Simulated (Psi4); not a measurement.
**C4H5N ((Z)-2-Butenenitrile) at MP3/6-31G(d) (spherical functions)**

What is the vertical singlet–triplet gap of C4H5N ((Z)-2-Butenenitrile) at MP3/6-31G* (spherical functions)? 

Program for the calculation: Psi4 1.11.

1 further run of the same task is left out (set aside as unsound or not needed). Runs told in other sessions of the task aren't counted.

**1. The molecule**

C4H5N: 10 atoms, total charge 0, spin state singlet. As SMILES, `C/C=C\C#N`. Geometry: relaxed at PBE0-D4/def2-TZVP.

Bond lengths: C1–C2 1.482 Å, C2–C3 1.335 Å, C3–C4 1.422 Å, C4–N5 1.153 Å, C1–H6 1.090 Å, C1–H7 1.094 Å, C1–H8 1.094 Å, C2–H9 1.087 Å, C3–H10 1.084 Å. Some angles: C1–C2–C3 125.9°, C2–C3–C4 122.8°, C3–C4–N5 179.4°, C1–C2–H9 117.0°, C3–C2–H9 117.1°, C2–C1–H6 112.1°, C2–C1–H7 110.3°, C2–C1–H8 110.3°, C2–C3–H10 121.1°, C4–C3–H10 116.1°.

**2. A single-point energy at MP3/6-31G(d) (spherical functions)**

The input, job.json:

```json
{
  "schema_name": "qcschema_input",
  "schema_version": 1,
  "molecule": {
    "schema_name": "qcschema_molecule",
    "schema_version": 2,
    "symbols": ["C", "C", "C", "C", "N", "H", "H", "H", "H", "H"],
    "geometry": [-1.65228204, -1.70719748, 0.62245689, 0.94399379, -0.70067265, 0.9273264, 1.89036863, 1.32883651, -0.23419376, 0.46472145, 2.81353764, -1.96106329, -0.67189212, 4.0316551, -3.36418493, -2.7682598, -0.58541826, -0.69698769, -1.58931636, -3.66066407, -0.05351704, -2.62428157, -1.74879035, 2.4474032, 2.18896426, -1.70714079, 2.21326613, 3.81800266, 1.93581654, 0.09949408],
    "molecular_charge": 0,
    "molecular_multiplicity": 1,
    "fix_symmetry": "c1"
  },
  "driver": "energy",
  "model": {
    "method": "mp3",
    "basis": "6-31G*"
  },
  "keywords": {
    "puream": true,
    "e_convergence": 1e-09,
    "d_convergence": 1e-08,
    "scf_type": "pk",
    "num_frozen_docc": 5,
    "mp_type": "conv"
  }
}
```

Started as:

```
psi4 --qcschema job.json -n 1 --memory 2200MB
```

stdout:

```text
[...]
  Running in c1 symmetry.
[...]
  Nuclear repulsion =  142.540530482370741
[...]
  Multiplicity = 1
[...]
  Nalpha       = 18
  Nbeta        = 18
[...]
    Number of basis functions: 80
[...]
   @RHF iter   1:  -208.69195912765895   -1.07156e+00   5.36563e-03 ADIIS/DIIS
[...]
   @RHF iter  14:  -208.80726055798590   -1.76215e-12   3.51558e-09 DIIS
[...]
    Orbital Energies [Eh]
    ---------------------
    Doubly Occupied:
       1A    -15.574541     2A    -11.282176     3A    -11.275285
       4A    -11.273537     5A    -11.241751     6A     -1.218338
       7A     -1.115703     8A     -0.985684     9A     -0.842354
      10A     -0.696203    11A     -0.668065    12A     -0.594541
      13A     -0.563949    14A     -0.554980    15A     -0.534506
      16A     -0.504874    17A     -0.459927    18A     -0.375750
[...]
  @RHF Final Energy:  -208.80726055798590
   => Energetics <=
    Nuclear Repulsion Energy =            142.5405304823707411
    One-Electron Energy =                -563.1712547220024589
    Two-Electron Energy =                 211.8234636816458192
    Total Energy =                       -208.8072605579858987
[...]
 Multipole Moments:
 ------------------------------------------------------------------------------------
     Multipole            Electronic (a.u.)      Nuclear  (a.u.)        Total (a.u.)
 ------------------------------------------------------------------------------------
 L = 1.  Multiply by 2.5417464519 to convert [e a0] to [Debye]
 Dipole X            :          1.3947673           -0.8290765            0.5656908
 Dipole Y            :          4.2890222           -5.5089214           -1.2198991
 Dipole Z            :         -2.7051745            3.8731559            1.1679813
 Magnitude           :                                                    1.7811065
[...]
	SCS-MP2 Total Energy (a.u.)        :  -209.44708034865585
	SOS-MP2 Total Energy (a.u.)        :  -209.44056068699939
[...]
	SOS-PI-MP2 Total Energy (a.u.)     :  -209.48927608153889
[...]
	MP2 Total Energy (a.u.)            :  -209.46011967196870
[...]
	SCS-MP3 Total Energy (a.u.)        :  -209.45296343120290
[...]
	MP3 Total Energy (a.u.)            :  -209.48365200215693
[...]
```

The result, in JSON:

```text
{
 "driver": "energy",
 "model": {
  "method": "mp3",
  "basis": "6-31G*"
 },
 "success": true,
 "return_result": -209.48365200215693,
 "properties": {
  "calcinfo_nbasis": 80,
  "calcinfo_nmo": 80,
  "calcinfo_nalpha": 18,
  "calcinfo_nbeta": 18,
  "calcinfo_natom": 10,
  "nuclear_repulsion_energy": 142.54053048237074,
  "return_energy": -209.48365200215693,
  "scf_one_electron_energy": -563.1712547220025,
  "scf_two_electron_energy": 211.82346368164582,
  "scf_dipole_moment": [0.5656907742251169, -1.2198991255342646, 1.1679813251105684],
  "scf_total_energy": -208.8072605579859,
  "scf_iterations": 14,
  "mp2_same_spin_correlation_energy": -0.16570516858779613,
  "mp2_opposite_spin_correlation_energy": -0.48715394539500056,
  "mp2_singles_energy": 0.0,
  "mp2_doubles_energy": -0.6528591139827967,
  "mp2_correlation_energy": -0.6528591139827995,
  "mp2_total_energy": -209.4601196719687
 }
}
```

It took 12 s on 1 thread of AMD EPYC 7R43 (Zen 3), shared host; peak memory 0.43 GiB.

**3. The triplet**

The input, job.py:

```python
import psi4

psi4.set_memory('2200 MB')
psi4.set_num_threads(1)
psi4.set_output_file('run.log', False)

molecule = psi4.geometry("""
0 3
C     -0.874350    -0.903410     0.329390
C      0.499540    -0.370780     0.490720
C      1.000340     0.703190    -0.123930
C      0.245920     1.488860    -1.037750
N     -0.355550     2.133460    -1.780250
H     -1.464900    -0.309790    -0.368830
H     -0.841030    -1.937140    -0.028320
H     -1.388710    -0.925420     1.295110
H      1.158350    -0.903380     1.171210
H      2.020400     1.024390     0.052650
symmetry c1
no_reorient
no_com
""")

psi4.set_options({
    'reference': 'uhf',
    'puream': True,
    'e_convergence': 1e-09,
    'd_convergence': 1e-08,
    'scf_type': 'pk',
    'num_frozen_docc': 5,
    'maxiter': 100,
    'mp_type': 'conv',
})

e, wfn = psi4.energy("mp3/6-31G*", molecule=molecule, return_wfn=True)
print(f'total energy {e:.8f} hartree = {e * 27.211386:.5f} eV')
```

Started as:

```
python job.py
```

run.log:

```text
[...]
  Running in c1 symmetry.
[...]
  Nuclear repulsion =  142.540530378907960
[...]
  Multiplicity = 3
[...]
  Nalpha       = 19
  Nbeta        = 17
[...]
    Number of basis functions: 80
[...]
   @UHF iter   1:  -208.53795706871051   -9.17560e-01   5.36862e-03 DIIS/ADIIS
[...]
   @UHF iter  20:  -208.69837453225745   -3.69482e-12   6.68535e-09 DIIS
[...]
   @S^2 Observed:                2.155224903E+00
[...]
    Orbital Energies [Eh]
    ---------------------
    Alpha Occupied:
       1A    -15.591061     2A    -11.293549     3A    -11.266251
       4A    -11.246668     5A    -11.229799     6A     -1.248772
       7A     -1.156210     8A     -0.992920     9A     -0.859355
      10A     -0.709376    11A     -0.666434    12A     -0.628606
      13A     -0.580643    14A     -0.558576    15A     -0.556325
      16A     -0.529739    17A     -0.486671    18A     -0.483255
      19A     -0.267716
    Alpha Virtual:
      20A      0.188387    21A      0.258751    22A      0.261903
      23A      0.266760    24A      0.288017    25A      0.318469
[...]
  @UHF Final Energy:  -208.69837453225745
   => Energetics <=
    Nuclear Repulsion Energy =            142.5405303789079596
    One-Electron Energy =                -563.0425288222281779
    Two-Electron Energy =                 211.8036239110627434
    Total Energy =                       -208.6983745322574464
  UHF NO Occupations:
  HONO-2 :   17  A 1.9492745
  HONO-1 :   18  A 1.0000000
  HONO-0 :   19  A 1.0000000
  LUNO+0 :   20  A 0.0507255
  LUNO+1 :   21  A 0.0174727
[...]
 Multipole Moments:
 ------------------------------------------------------------------------------------
     Multipole            Electronic (a.u.)      Nuclear  (a.u.)        Total (a.u.)
 ------------------------------------------------------------------------------------
 L = 1.  Multiply by 2.5417464519 to convert [e a0] to [Debye]
 Dipole X            :         -3.5216667            4.2026753            0.6810086
 Dipole Y            :        -33.7981235           32.8624129           -0.9357106
 Dipole Z            :         24.4107164          -23.4124784            0.9982381
 Magnitude           :                                                    1.5283345
[...]
	SCS-MP2 Total Energy (a.u.)        :  -209.27758159472251
	SOS-MP2 Total Energy (a.u.)        :  -209.27088639493775
[...]
	SOS-PI-MP2 Total Energy (a.u.)     :  -209.31492576899009
[...]
	MP2 Total Energy (a.u.)            :  -209.29097199429199
[...]
	SCS-MP3 Total Energy (a.u.)        :  -209.28708879946706
[...]
	MP3 Total Energy (a.u.)            :  -209.32900081327020
[...]
```

On the terminal:

```text
total energy -209.32900081 hartree = -5696.13224 eV
```

It took 20 s on 1 thread of AMD EPYC 7R43 (Zen 3), shared host; peak memory 0.47 GiB.

**4. What came out**

Level: MP3/6-31G* (spherical functions), 5 core orbitals frozen.

```
                                                           quantity          value
                                              singlet: total energy  -209.48365 Eh
                       singlet: HOMO energy (Hartree–Fock orbitals)      -10.22 eV
                       singlet: LUMO energy (Hartree–Fock orbitals)        2.94 eV
                     singlet: HOMO–LUMO gap (Hartree–Fock orbitals)       13.16 eV
               singlet: correlation energy (5 core orbitals frozen)     -676.4 mEh
                                              triplet: total energy  -209.32900 Eh
triplet: HOMO energy (Hartree–Fock orbitals) (highest over α and β)       -7.28 eV
 triplet: LUMO energy (Hartree–Fock orbitals) (lowest over α and β)        0.32 eV
               triplet: correlation energy (5 core orbitals frozen)     -630.6 mEh
                         triplet: ⟨S²⟩ of the reference determinant          2.155
                   vertical energy of the triplet above the singlet       4.208 eV
```

At this shape the triplet lies 4.21 eV (406 kJ/mol) above the singlet. ⟨S²⟩ (triplet) is 2.16 where a pure triplet has 2.00: the reference is spin-contaminated.
